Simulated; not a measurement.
Surface energy of relaxed, unreconstructed slabs of hcp Lu (J/m²), each level at its own lattice constant:

```json
[
 {"face": "(0001)", "atoms in the slab": "6", "PBE": "1.15", "PBEsol": "1.29"},
 {"face": "(10-10)", "atoms in the slab": "8 (PBE), 10 (PBEsol)", "PBE": "1.08", "PBEsol": "?"},
 {"face": "(11-20)", "atoms in the slab": "16", "PBE": "1.13", "PBEsol": "1.26"}
]
```

Question: Estimate the withheld value from the ratio of PBEsol and PBE on the other faces.

Answer: Ratios: (0001) 1.122, (11-20) 1.115; mean 1.118. For the (10-10) face: 1.08 × 1.118 = 1.21 J/m². The run gives 1.21 J/m².

The lowest value belongs to the (10-10) face at every level.

Levels without +SOC have no spin–orbit coupling.

The program's density-functional and Hartree–Fock values are scalar-relativistic unless marked +SOC, with PAW data made under PBE.

The program is a first-principles code.
